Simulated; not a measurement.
in.yaml

```yaml
crystal:
  periodic: [false, false, false]
  atoms:
    - {symbol: Al, position_ang: [0.000000, 0.000000, 0.000000]}
    - {symbol: Al, position_ang: [0.000000, 0.000000, 2.179000]}
basis:
  gaussian: {orbitals: 6-31G}
magnetization: {spin_polarized: false, initial_magnetization: 2}
correlation: {method: sc_nevpt2, electrons: outside_noble_gas, active_space: {window: {electrons: 4, orbitals: 4}, states: [{multiplicity: 3, weights: [1, 1]}], root: 2}}
```

```sh
$ dft run in.yaml --threads 1 --pin off --events-out ev --progress --plain --max-ram 2393MiB
```

(1) What does the program do with this input?

Answers

(1) Refused. The input was made wrong on purpose (root beyond the states), so the run isn't a sound calculation of what was asked.
```
Error: the active space averages no state 2, counted from zero
```

The calculation behind this (2 atoms in its input) lasted 0.03 s of wall time on one thread of Arm Neoverse N1. The host was shared, so the time is rough. The program was a development build.
